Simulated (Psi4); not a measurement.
# H2S2 (SMILES SS): B3LYP/6-31G(d) (spherical functions)

What is the energy change on altering one bond length of H2S2 at B3LYP/6-31G* (spherical functions)? 

The results are computed with Psi4 1.11.

### 1 The system as given

The species is H2S2 (4 atoms), meant as a singlet with charge 0. SMILES: `SS`. The shape is that of a PBE0-D4/def2-TZVP optimisation.

Bond lengths: S1–S2 2.046 Å, S1–H3 1.347 Å, S2–H4 1.347 Å. Angles: S1–S2–H4 98.6°, S2–S1–H3 98.6°.

### 2 Energy and forces at B3LYP/6-31G(d) (spherical functions)

job.dat

```
memory 2200 MB

molecule molecule1 {
  0 1
  S      0.784480    -0.789210     0.166690
  S      0.060220     1.121560     0.067360
  H     -0.225420    -1.352590     0.856880
  H     -0.619290     1.020250    -1.090950
  units angstrom
  symmetry c1
}

set {
  basis 6-31G*
  puream true
  e_convergence 1e-09
  d_convergence 1e-08
  scf_type pk
  dft_radial_points 99
  dft_spherical_points 590
}

gradient("b3lyp")
```

Run with:

```sh
$ psi4 job.dat job.out -n 1
```

job.out:

```text
[...]
  Running in c1 symmetry.
[...]
  Nuclear repulsion =   85.443143382187586
[...]
  Multiplicity = 1
[...]
  Nalpha       = 17
  Nbeta        = 17
[...]
    Number of basis functions: 40
[...]
   @RKS iter   1:  -797.52073271559425   -6.32883e-02   6.09983e-03 DIIS/ADIIS
[...]
   @RKS iter   9:  -797.56491629737661   -2.27374e-13   4.72175e-09 DIIS
[...]
    Orbital Energies [Eh]
    ---------------------
    Doubly Occupied:
       1A    -88.887057     2A    -88.887028     3A     -7.967102
       4A     -7.967073     5A     -5.931748     6A     -5.931587
       7A     -5.927406     8A     -5.927356     9A     -5.919780
      10A     -5.919780    11A     -0.821085    12A     -0.678663
      13A     -0.467412    14A     -0.413806    15A     -0.362390
      16A     -0.268099    17A     -0.267274
[...]
  @RKS Final Energy:  -797.56491629737661
   => Energetics <=
    Nuclear Repulsion Energy =             85.4431433821875856
    One-Electron Energy =               -1271.0448318260612268
    Two-Electron Energy =                 430.0552726308239926
    DFT Exchange-Correlation Energy =     -42.0185004843269283
    Empirical Dispersion Energy =           0.0000000000000000
    VV10 Nonlocal Energy =                  0.0000000000000000
    Total Energy =                       -797.5649162973766124
[...]
 Multipole Moments:
 ------------------------------------------------------------------------------------
     Multipole            Electronic (a.u.)      Nuclear  (a.u.)        Total (a.u.)
 ------------------------------------------------------------------------------------
 L = 1.  Multiply by 2.5417464519 to convert [e a0] to [Debye]
 Dipole X            :          0.9977908           -1.5340099           -0.5362191
 Dipole Y            :          0.3925750           -0.6035486           -0.2109736
 Dipole Z            :          0.2764823           -0.4250601           -0.1485778
 Magnitude           :                                                    0.5950766
[...]
  -Total Gradient:
     Atom            X                  Y                   Z
    ------   -----------------  -----------------  -----------------
       1       -0.008428341633     0.013786878834    -0.000191315807
       2        0.003466207702    -0.015739603440    -0.001180585757
       3        0.002382216876     0.003276788745    -0.002217550017
       4        0.002580062502    -0.001324008068     0.003589499568
[...]
```

It took 7.2 s on 1 thread of AMD EPYC 7R43 (Zen 3), shared host; peak memory 0.44 GiB.

### 3 The distorted shape: a single-point energy at B3LYP/6-31G(d) (spherical functions)

input.inp

```
memory 2200 mb

molecule molecule1 {
  0 1
  S
  S 1 r2
  H 1 r3 2 a3
  H 2 r4 1 a4 3 d4

  r2 = 2.04584
  r3 = 1.346721
  a3 = 98.63407
  r4 = 2.4241
  a4 = 98.63404
  d4 = -90.4934
  symmetry c1
}

set basis 6-31G*
set reference rks
set puream true
set e_convergence 1e-09
set d_convergence 1e-08
set scf_type pk
set dft_radial_points 99
set dft_spherical_points 590

energy("b3lyp")
```

Run with:

```sh
$ psi4 -n 1 input.inp input.out
```

input.out:

```text
[...]
  Running in c1 symmetry.
[...]
  Nuclear repulsion =   81.868099999987734
[...]
  Multiplicity = 1
[...]
  Nalpha       = 17
  Nbeta        = 17
[...]
    Number of basis functions: 40
[...]
   @RKS iter   1:  -797.31536225690115   -1.09888e-01   8.75385e-03 ADIIS/DIIS
[...]
   @RKS iter  12:  -797.45448738074379    2.27374e-13   3.18524e-09 DIIS
[...]
    Orbital Energies [Eh]
    ---------------------
    Doubly Occupied:
       1A    -88.914192     2A    -88.911285     3A     -7.990494
       4A     -7.986005     5A     -5.954177     6A     -5.950512
       7A     -5.950228     8A     -5.948669     9A     -5.944844
      10A     -5.938152    11A     -0.820578    12A     -0.655820
      13A     -0.452079    14A     -0.378731    15A     -0.351484
      16A     -0.266887    17A     -0.259970
[...]
  @RKS Final Energy:  -797.45448738074379
   => Energetics <=
    Nuclear Repulsion Energy =             81.8680999999877343
    One-Electron Energy =               -1263.5033876526424592
    Two-Electron Energy =                 426.0690006153173499
    DFT Exchange-Correlation Energy =     -41.8882003434062611
    Empirical Dispersion Energy =           0.0000000000000000
    VV10 Nonlocal Energy =                  0.0000000000000000
    Total Energy =                       -797.4544873807437853
[...]
 Multipole Moments:
 ------------------------------------------------------------------------------------
     Multipole            Electronic (a.u.)      Nuclear  (a.u.)        Total (a.u.)
 ------------------------------------------------------------------------------------
 L = 1.  Multiply by 2.5417464519 to convert [e a0] to [Debye]
 Dipole X            :         -2.2058810            2.1760944           -0.0297866
 Dipole Y            :         -0.7541514            1.1902451            0.4360938
 Dipole Z            :         -0.5802896            0.1468609           -0.4334287
 Magnitude           :                                                    0.6155692
[...]
```

It took 7.5 s on 1 thread of AMD EPYC 7R43 (Zen 3), shared host; peak memory 0.43 GiB.

### 4 What came out

Level: B3LYP/6-31G* (spherical functions).

| quantity | value |
| --- | --- |
| first shape: total energy | -797.56492 Eh |
| first shape: dipole moment | 1.51 D |
| first shape: HOMO energy | -7.27 eV |
| first shape: LUMO energy | -1.11 eV |
| first shape: HOMO–LUMO gap | 6.17 eV |
| first shape: largest force on an atom | 0.831 eV/Å |
| distorted shape: total energy | -797.45449 Eh |
| distorted shape: dipole moment | 1.56 D |
| distorted shape: HOMO energy | -7.07 eV |
| distorted shape: LUMO energy | -4.08 eV |
| distorted shape: HOMO–LUMO gap | 3.00 eV |
| energy change with the S2–H4 bond stretched from 1.347 to 2.424 Å | 3.005 eV |

One bond (distorted shape) is far stretched, which a spin-restricted single reference describes badly; a broken-symmetry solution may lie lower. With the S2–H4 bond stretched from 1.347 to 2.424 Å the energy rises by 3.00 eV (69 kcal/mol). The first shape isn't relaxed at this level, so the change isn't measured from a minimum. A restricted reference can't describe the breaking bond well at this length. The largest force (first shape) is 0.83 eV/Å: the shape isn't a stationary point for this species at this level.
